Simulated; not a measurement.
# One shape, several levels: doublet AlH5O+

Aim: a comparison of 6 runs (U-revPBE/STO-3G, U-wB97X/STO-3G, UB2PLYP/STO-3G, UBCCD(T)/STO-3G, UCCSDTQ/STO-3G, UCCSD/STO-3G) of doublet AlH5O+. 

The calculation is run with an electronic-structure code.

53 further runs of the same task are left out: 1 that didn't finish, 52 set aside as unsound or not needed.

## Step 1: Starting point

AlH5O+ has 7 atoms, charge +1, and is taken as a doublet. SMILES of the parent species: `[H][Al]([H])([H])<-[OH2]`. The shape comes from GFN2-xTB, which is rough for such elements, and wasn't checked as a minimum. That shape belongs to the parent species and isn't relaxed for this state.

Bond lengths: Al1–O2 1.891 Å, O2–H3 0.965 Å, O2–H4 0.964 Å, Al1–H5 1.572 Å, Al1–H6 1.570 Å, Al1–H7 1.574 Å. Angles: Al1–O2–H3 124.8°, Al1–O2–H4 123.3°, O2–Al1–H5 95.5°, O2–Al1–H6 100.8°, O2–Al1–H7 95.1°, H3–O2–H4 111.4°, H5–Al1–H6 117.6°, H5–Al1–H7 120.1°, H6–Al1–H7 117.8°.

## Step 2: The energy at U-revPBE/STO-3G (run 1)

input.yaml reads:

```yaml
crystal:
  periodic: [false, false, false]
  atoms:
    - symbol: Al
      position_ang: [0.038170, -0.063310, -0.878000]
    - symbol: O
      position_ang: [-0.024940, 0.038110, 1.009060]
    - symbol: H
      position_ang: [-0.734700, -0.319470, 1.555830]
    - symbol: H
      position_ang: [0.587960, 0.568180, 1.531290]
    - symbol: H
      position_ang: [1.607200, -0.040110, -0.978390]
    - symbol: H
      position_ang: [-0.735740, 1.245780, -1.269530]
    - symbol: H
      position_ang: [-0.737950, -1.429180, -0.970260]
basis:
  gaussian:
    orbitals: STO-3G
total_charge: 1
magnetization:
  spin_polarized: true
  initial_magnetization: 1
hamiltonian:
  xc: {name: revPBE}
accuracy: high
```

The run is started by

```
$ dft run input.yaml --threads 1 --pin off --max-ram 2610MiB --events-out events.jsonl --progress --plain --runs-dir runs
```

Log:

```text
Warning: RAYON_NUM_THREADS=1 ignored (pool sized by the plan → 1); use --threads N
Functional definition: revPBE
  name "revPBE"
  parameter kappa = 1.245
  parameter beta = 0.06672455060314922
  exchange = pbe_x(kappa = kappa, mu = beta*pi^2/3)
  correlation = pbe_c(beta = beta)
336 factors; integrals over basis functions are off by at most 4.7e-9 eV
mean field evaluation 1: about -8603.3511 eV, gradient 2.4e1 eV
mean field evaluation 2: about -8587.6561 eV, gradient 5.3e1 eV
mean field evaluation 4: about -8606.2922 eV, gradient 7.3e0 eV
mean field evaluation 8: about -8606.1210 eV, gradient 7.1e0 eV
mean field evaluation 16: about -8607.0802 eV, gradient 1.0e-8 eV
mean field evaluation 32: about -8606.9110 eV, gradient 2.8e0 eV
mean field -8607.08017047 eV, -316.3043621762 hartree, gradient 8.2e-8 eV, S^2 0.753833; 3 other end points of the search recorded, 0 dependent functions left out
reference -8607.08017309 eV, -316.3043622727 hartree; 13, 12 occupied and 6, 7 virtual orbitals, 336 factors
Total energy: -8607.08017309 eV, -316.3043622727 hartree
```

Run time: 2.6 s. Hardware: 1 thread of Arm Neoverse V2, shared host; peak memory 0.14 GiB.

## Step 3: The energy at U-wB97X/STO-3G (run 2)

input.yaml reads:

```yaml
crystal:
  periodic: [false, false, false]
  atoms:
    - {symbol: Al, position_ang: [0.038170, -0.063310, -0.878000]}
    - {symbol: O, position_ang: [-0.024940, 0.038110, 1.009060]}
    - {symbol: H, position_ang: [-0.734700, -0.319470, 1.555830]}
    - {symbol: H, position_ang: [0.587960, 0.568180, 1.531290]}
    - {symbol: H, position_ang: [1.607200, -0.040110, -0.978390]}
    - {symbol: H, position_ang: [-0.735740, 1.245780, -1.269530]}
    - {symbol: H, position_ang: [-0.737950, -1.429180, -0.970260]}
basis:
  gaussian:
    orbitals: STO-3G
magnetization:
  spin_polarized: true
  initial_magnetization: 1
accuracy: high
hamiltonian:
  xc: {name: wB97X}
total_charge: 1
```

The run is started by

```
$ dft run input.yaml --threads 1 --pin off --max-ram 2610MiB --events-out events.jsonl --progress --plain --runs-dir runs
```

Log, cut to the lines that bear on the results:

```text
Warning: RAYON_NUM_THREADS=1 ignored (pool sized by the plan → 1); use --threads N
Functional definition: wB97X
  name "wB97X"
[...]
      + exact_x_lr(omega)
[...]
      + integral(e_c_pw_opposite_spin*poly(b97_u_opposite, 1, cos1, cos2, cos3, cos4))
336 factors; integrals over basis functions are off by at most 4.7e-9 eV
153 factors; integrals over basis functions are off by at most 1.2e-9 eV
[...]
mean field -8608.08818590 eV, -316.3414060601 hartree, gradient 6.3e-8 eV, S^2 0.760801; 2 other end points of the search recorded, 0 dependent functions left out
reference -8608.08818419 eV, -316.3414059973 hartree; 13, 12 occupied and 6, 7 virtual orbitals, 336 factors
Total energy: -8608.08818419 eV, -316.3414059973 hartree
```

Run time: 12 s. Hardware: 1 thread of Arm Neoverse V2, shared host; peak memory 0.46 GiB.

Run 3 isn't shown in full; the table further down has it.

## Step 4: The energy at UBCCD(T)/STO-3G (run 4)

job.yaml reads:

```yaml
crystal:
  periodic: [false, false, false]
  atoms:
    - {symbol: Al, position_ang: [0.038170, -0.063310, -0.878000]}
    - {symbol: O, position_ang: [-0.024940, 0.038110, 1.009060]}
    - {symbol: H, position_ang: [-0.734700, -0.319470, 1.555830]}
    - {symbol: H, position_ang: [0.587960, 0.568180, 1.531290]}
    - {symbol: H, position_ang: [1.607200, -0.040110, -0.978390]}
    - {symbol: H, position_ang: [-0.735740, 1.245780, -1.269530]}
    - {symbol: H, position_ang: [-0.737950, -1.429180, -0.970260]}
basis:
  gaussian:
    orbitals: STO-3G
total_charge: 1
magnetization:
  spin_polarized: true
  initial_magnetization: 1
correlation:
  method: bccd_t
  frozen_orbitals: {Al: 5, H: 0, O: 1}
accuracy: high
scf:
  omitted_lower_state_checks: [cluster_reference, increment]
```

The run is started by

```
$ dft run job.yaml --threads 1 --pin off --max-ram 2610MiB --events-out events.jsonl --progress --plain --runs-dir runs
```

Log:

```text
Warning: RAYON_NUM_THREADS=1 ignored (pool sized by the plan → 1); use --threads N
[... 14 lines left out ...]
6 core orbitals not correlated: weight in the atoms' cores, before any rotation towards them, 0.999 or more for the frozen orbitals, at most 0.000 for the correlated occupied ones
[... 40 lines left out ...]
Total energy: -8587.52095913 eV, -315.5855744173 hartree
Checks for a lower state left out: cluster_reference, increment
```

Run time: 0.4 s. Hardware: 1 thread of Arm Neoverse V2, shared host.

Run 5 isn't shown in full; the table further down has it.

## Step 5: The energy at UCCSD/STO-3G (run 6)

in.yaml reads:

```yaml
crystal:
  periodic: [false, false, false]
  atoms:
    - {symbol: Al, position_ang: [0.038170, -0.063310, -0.878000]}
    - {symbol: O, position_ang: [-0.024940, 0.038110, 1.009060]}
    - {symbol: H, position_ang: [-0.734700, -0.319470, 1.555830]}
    - {symbol: H, position_ang: [0.587960, 0.568180, 1.531290]}
    - {symbol: H, position_ang: [1.607200, -0.040110, -0.978390]}
    - {symbol: H, position_ang: [-0.735740, 1.245780, -1.269530]}
    - {symbol: H, position_ang: [-0.737950, -1.429180, -0.970260]}
basis:
  gaussian:
    orbitals: STO-3G
total_charge: 1
magnetization:
  spin_polarized: true
  initial_magnetization: 1
correlation:
  method: ccsd
  frozen_orbitals: {Al: 5, H: 0, O: 1}
accuracy: high
scf:
  omitted_lower_state_checks: [cluster_reference, increment]
```

The run is started by

```
$ dft run in.yaml --threads 1 --pin off --max-ram 2610MiB --events-out events.jsonl --progress --plain --runs-dir runs
```

Log:

```text
Warning: RAYON_NUM_THREADS=1 ignored (pool sized by the plan → 1); use --threads N
[... 14 lines left out ...]
6 core orbitals not correlated: weight in the atoms' cores, before any rotation towards them, 0.999 or more for the frozen orbitals, at most 0.000 for the correlated occupied ones
[... 34 lines left out ...]
Total energy: -8587.48039921 eV, -315.5840838675 hartree
Checks for a lower state left out: cluster_reference, increment
```

Wall time 0.32 s (1 thread of Arm Neoverse V2, shared host).

## Step 6: The series

```
run            level  frozen core orbitals  energy (Eh)   ⟨S²⟩  wall time
  1  U-revPBE/STO-3G                     –  -316.304362  0.754      2.6 s
  2   U-wB97X/STO-3G                     –  -316.341406  0.761       12 s
  3   UB2PLYP/STO-3G                     6  -316.124267  0.769      3.6 s
  4  UBCCD(T)/STO-3G                     6  -315.585574  0.802      0.4 s
  5   UCCSDTQ/STO-3G                     6  -315.586110  0.802       34 s
  6     UCCSD/STO-3G                     6  -315.584084  0.802     0.32 s
```

## Step 7: Outcome

```
                                          quantity          value
                               run 6: total energy  -315.58408 Eh
run 6: correlation energy (6 core orbitals frozen)     -105.2 mEh
          run 6: ⟨S²⟩ of the reference determinant          0.802
                              run 6: T1 diagnostic          0.037
```

**Reading.** Totals of different functionals can't be ranked against each other. In runs 1, 2, 3, 4, 5, 6 the basis is minimal, so the values are rough. All runs together took 53 s, the longest 34 s.
